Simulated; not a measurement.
Antifluorite Na2Se was calculated with PBE (PAW).

Settings: plane-wave cutoff 520 eV, 8×8×8 k mesh, Fermi–Dirac smearing 0.01 eV, scalar-relativistic PAW data made under PBE.

Cell (relaxed at this level):

```
CELL_PARAMETERS angstrom
      0.00000     3.42453     3.42453
      3.42453     0.00000     3.42453
      3.42453     3.42453     0.00000
ATOMIC_POSITIONS crystal
  Na 0.25000 0.25000 0.25000
  Na 0.75000 0.75000 0.75000
  Se 0.00000 0.00000 0.00000
```

Predict the bulk modulus B0, band gap and pressure derivative B′ of the bulk modulus.


- bulk modulus B0: 23.9 GPa
- band gap: 2.01 eV (direct)
- pressure derivative B′ of the bulk modulus: 4.3

Spin–orbit coupling is not included.

Static lattice: no zero-point or thermal effects.

It cost around 40 core-seconds (rough) of CPU time.
